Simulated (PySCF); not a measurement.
## SMILES Cc1ccco1, C$_{5}$H$_{6}$O

Cartesian coordinates in Å; atom numbers follow the order of the lines, from 1:
```xyz
12

C     1.8996    0.1463    0.1566
C     0.4202    0.0646    0.0265
C    -0.4450   -0.9808    0.1538
C    -1.7419   -0.4574   -0.0812
C    -1.5672    0.8651   -0.3343
O    -0.2632    1.1914   -0.2715
H     2.1751    0.8471    0.9439
H     2.3440    0.4967   -0.7743
H     2.3006   -0.8336    0.3963
H    -0.1951   -1.9964    0.3846
H    -2.6678   -0.9950   -0.0618
H    -2.2581    1.6512   -0.5644
```

Level of theory: quadratic response wB97X-D/aug-cc-pVDZ first hyperpolarisability, Taylor convention, gas phase (PySCF 2.14.0). Geometry: GFN2-xTB.

Q: What is the first hyperpolarisability, and how does it disperse?

A: In 10⁻³⁰ esu, Taylor convention; the vector part is βᵢ = ⅓ Σⱼ (βᵢⱼⱼ + βⱼᵢⱼ + βⱼⱼᵢ); β∥ is 3/5 of the vector part along the dipole, the dipole points from − to +:
| process | λ (nm) | β vector norm | β∥ | β HRS | depolarisation ratio |
| --- | --- | --- | --- | --- | --- |
| static β(0;0,0) | ∞ | 0.80 | 0.26 | 0.41 | 3.05 |
| second harmonic β(−2ω;ω,ω) | 1550 | 0.87 | 0.30 | 0.45 | 2.99 |
| Pockels β(−ω;ω,0) | 1550 | 0.82 | 0.27 | – | – |
| second harmonic β(−2ω;ω,ω) | 1064 | 0.97 | 0.36 | 0.50 | 2.93 |
| Pockels β(−ω;ω,0) | 1064 | 0.85 | 0.29 | – | – |
| second harmonic β(−2ω;ω,ω) | 694.3 | 1.35 | 0.58 | 0.71 | 2.83 |
| Pockels β(−ω;ω,0) | 694.3 | 0.93 | 0.33 | – | – |

Q: Which lowest excitations, dipole and polarisabilities go with it?

A: S1 5.70 eV (f = 0.003); S2 6.06 eV (f = 0.219); S3 6.20 eV (f = 0.015); dipole 0.65 D; isotropic α 61.1 au static, 61.4 au at 1550 nm, 61.8 au at 1064 nm, 62.3 au at 775 nm, 62.7 au at 694.3 nm, 63.8 au at 532 nm, 68.4 au at 347.1 nm.

Timing: the PySCF run behind this (12 atoms in its input) took 25 s of wall time on one thread of Arm Neoverse V2, with a peak memory of 0.63 GiB. The host was shared, so the time is rough.
